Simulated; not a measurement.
A run for the program: R-B3LYP/def2-TZVPPD on C2H6O (SMILES COC) with ghost functions, monomers drawn apart or pushed together. Files ending in .json are basis or fitting sets from the Basis Set Exchange.

Input:
```yaml
crystal:
  periodic: [false, false, false]
  atoms:
    - {symbol: C, position_ang: [-0.31026280, 1.16086914, 3.09566613]}
    - {symbol: O, position_ang: [-0.43528388, -0.23501252, 2.90228068]}
    - {symbol: C, position_ang: [0.73094685, -0.93412404, 3.29285909]}
    - {symbol: H, position_ang: [0.51002081, 1.57033539, 2.49489261]}
    - {symbol: H, position_ang: [-0.13207003, 1.39809428, 4.15191656]}
    - {symbol: H, position_ang: [-1.24847995, 1.61699703, 2.78287197]}
    - {symbol: H, position_ang: [1.59729470, -0.61798204, 2.70040992]}
    - {symbol: H, position_ang: [0.54591470, -1.99392600, 3.12338876]}
    - {symbol: H, position_ang: [0.94855290, -0.77476683, 4.35633416]}
basis:
  gaussian:
    orbitals: def2-TZVPPD.json
    ghost_atoms:
      - {symbol: N, position_ang: [0.49795289, -0.02044772, 0.16661701]}
      - {symbol: H, position_ang: [-0.03699486, 0.56946930, -0.46040895]}
      - {symbol: H, position_ang: [0.69134597, -0.88317748, -0.32899564]}
      - {symbol: H, position_ang: [-0.09862455, -0.24790276, 0.95762319]}
hamiltonian:
  xc: {name: B3LYP}
scf: {lower_state_search: off}
```

The head of its log:

```
WARN dft: RAYON_NUM_THREADS=1 ignored (pool sized by the plan → 1); use --threads N
Functional definition: B3LYP
these checks for a lower state are left out or cut short: stability, starts, cluster_reference, orbital_swaps, neighbouring_geometries, increment
integrals: 0.21 GiB planned
1219 factors; their error is unknown
mean field: 2.01 GiB planned
mean field evaluation 1: about -4213.9215 eV, gradient 5.4e1 eV
mean field evaluation 2: about -4208.4568 eV, gradient 7.4e1 eV
```

Problem. Give the final energy of this run.

Solution. -155.0974 hartree.
